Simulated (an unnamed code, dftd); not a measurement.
System: CN, charge 0, doublet. CN (SMILES [C]#N, doublet).
B3LYP-D3(BJ)/def2-TZVP minimum from the unnamed code:
```
C
N 1 1.1622
```
Charge 0, spin multiplicity 2.

Quantity: enthalpy of formation at 298 K (by atomisation, with harmonic B3LYP-D3(BJ) thermal terms and the atoms' measured values of the G2/97 table; no spin-orbit terms), in kcal/mol. Open shells are spin-unrestricted; no spin-orbit coupling. Correlated methods leave the cores frozen. Rows without X2C or -DK are non-relativistic. CBS(X,Y): correlation extrapolated as X^-3, Hartree-Fock from the larger set (Q,5: extrapolated as (X+1)exp(-9√X)). A bracket is a step between two methods taken in the basis named. The functionals are non-relativistic, so their misses hold any scalar relativity. Double hybrids freeze cores in their MP2 part. 'core' is core correlation in cc-pwCVTZ, 'X2C' scalar relativity in cc-pVTZ-DK, both at CCSD(T). The UHF reference of CN ([C]#N, doublet) is spin-contaminated (<S^2> up to 0.37 over the pure value in the sets run).

Compared with CCSD(T)/CBS(cc-pVQZ,cc-pV5Z) + [CCSDT(Q) - CCSD(T)]/cc-pVQZ + [CCSDTQ - CCSDT(Q)]/cc-pVDZ + core + X2C (unnamed code): 105.4 kcal/mol.

Costs are rough ratios of core time, to one figure, on one kind of shared machine, summed over the single points of the molecules; atoms, geometries and frequencies are left out. The first row took roughly 2 core seconds; short runs hold start-up time.

```
level                                                                            program  cost relative to the first row  difference (kcal/mol)
------------------------------------------------------------------------  --------------  ------------------------------  ---------------------
PBE-D4/def2-TZVPD                                                        unnamed + dftd4                               1                  -16.5
B2GP-PLYP-D3(BJ)/def2-TZVPD                                              unnamed + dftd3                               1                    5.7
CCSDT(Q)/cc-pVDZ                                                                 unnamed                              10                   22.1
CCSD(T)/CBS(cc-pVQZ,cc-pV5Z)                                                     unnamed                             200                    2.9
CCSD(T)/CBS(cc-pVQZ,cc-pV5Z) + core + X2C                                        unnamed                             200                    1.9
CCSD(T)/CBS(cc-pVQZ,cc-pV5Z) + [CCSDT(Q) - CCSD(T)]/cc-pVDZ + core + X2C         unnamed                             300                   -0.5
CCSD(T)/CBS(cc-pVQZ,cc-pV5Z) + [CCSDT(Q) - CCSD(T)]/cc-pVTZ + core + X2C         unnamed                             300                   -0.4
```

The dearest row costs roughly 300 times the first. Costs within a factor of two don't rank. The table holds for this case alone.
